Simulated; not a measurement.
# How the smallest direct gap on the k points sampled of zinc-blende CdSe moves with the method

No measured value is used here.

| level (code) | value (eV) | cell (Å³/atom) |
|---|---|---|
| LDA | 0.41 | 27.10 |
| LDA+SOC | 0.24 | 27.71 |
| BLYP | 0.28 | 31.52 |
| PBE | 0.50 | 29.73 |
| revPBE | 0.56 | 30.66 |
| RPBE | 0.58 | 31.02 |
| PBE-D3(BJ) | 0.58 | 28.53 |
| PBE-D4 | 0.58 | 28.55 |
| r²SCAN+rVV10 | 1.02 | 28.39 |
| B3LYP (VWN-RPA form) | 1.52 | 30.34 |
| dielectric-dependent PBEsol hybrid | 1.18 | 28.12 |
| Hartree–Fock | 7.19 | 31.26 |

Computed values are for a static lattice. Levels without +SOC have no spin–orbit coupling; where heavier elements are present it shifts gaps, mostly down, and can invert bands.  The dielectric-dependent PBEsol hybrid took an exact-exchange fraction of 0.121 (1/ε∞ as computed). BLYP, revPBE, RPBE, Hartree–Fock: the level's own zinc-blende cell is over a tenth larger than the published one (27.71 Å³/atom, used for LDA+SOC), which also moves the gap. Values are at the level's own equilibrium cell; LDA+SOC at a fixed cell, not relaxed at this level and not confirmed as the measured one; dielectric-dependent PBEsol hybrid at the PBEsol cell. Cutoffs and k meshes differ between the levels. The program's density-functional and Hartree–Fock values are scalar-relativistic unless marked +SOC, with PAW data made under PBE.

The program is a code for electronic structure.
